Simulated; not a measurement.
One change: `N=C(Cl)C=S` becomes `N=C(Cl)C=O`.

PBE0-D4/def2-TZVP geometries, multiplicity 1. Each molecule was computed in one conformer, which needn't be the lowest.

| property | `N=C(Cl)C=S` |
| --- | --- |
| ideal-gas entropy at 298 K and 1 bar (rigid rotor, harmonic PBE0-D4/def2-TZVP) / J/(mol·K) | 320 |
| HOMO energy (ωB97M-V/def2-TZVPP) / eV | -9.79 |
| LUMO energy (ωB97M-V/def2-TZVPP) / eV | -1.57 |
| HOMO energy (PBE/def2-TZVPP) / eV | -6.30 |
| size of the dipole moment (PBE/def2-TZVPP) / D | 1.56 |
| size of the dipole moment (B3LYP/def2-TZVPP) / D | 1.66 |

What does the change do to each property? (Estimate.)

The calculation gave: 
```json
{"property": "ideal-gas entropy at 298 K and 1 bar (rigid rotor, harmonic PBE0-D4/def2-TZVP) / J/(mol·K)", "`N=C(Cl)C=O`": "307", "shift": "-13"}
{"property": "HOMO energy (ωB97M-V/def2-TZVPP) / eV", "`N=C(Cl)C=O`": "-10.66", "shift": "-0.87"}
{"property": "LUMO energy (ωB97M-V/def2-TZVPP) / eV", "`N=C(Cl)C=O`": "-0.35", "shift": "1.22"}
{"property": "HOMO energy (PBE/def2-TZVPP) / eV", "`N=C(Cl)C=O`": "-6.68", "shift": "-0.38"}
{"property": "size of the dipole moment (PBE/def2-TZVPP) / D", "`N=C(Cl)C=O`": "1.90", "shift": "0.34"}
{"property": "size of the dipole moment (B3LYP/def2-TZVPP) / D", "`N=C(Cl)C=O`": "2.00", "shift": "0.34"}
```

With PBE0 the HOMO falls by 0.72 eV and the LUMO rises by 1.07 eV, so the gap widens by about 1.79 eV. PBE moves the HOMO by -0.38 eV and ωB97M-V by -0.87 eV. Dipoles are sizes alone; their direction can turn.

B3LYP here is the variant with VWN-RPA as its local correlation; programs differ in this.

Wall-clock times of runs on species here (7 atoms): PBE0-D4/def2-TZVPP single point (2 runs), 3.1 to 3.9 s each; B97M-V/def2-TZVPP single point (2 runs), 11 s each; wB97M-V/def2-TZVPP single point (2 runs), 13 to 14 s each; PBE0-D4/def2-TZVP relaxation (2 runs), 37 to 40 s each; PBE0-D4/def2-TZVP vibrational analysis (2 runs), 1.8 to 2.5 min each. They ran on 2 threads of Arm Neoverse V1. The hosts were shared with other jobs. The program was a development build.
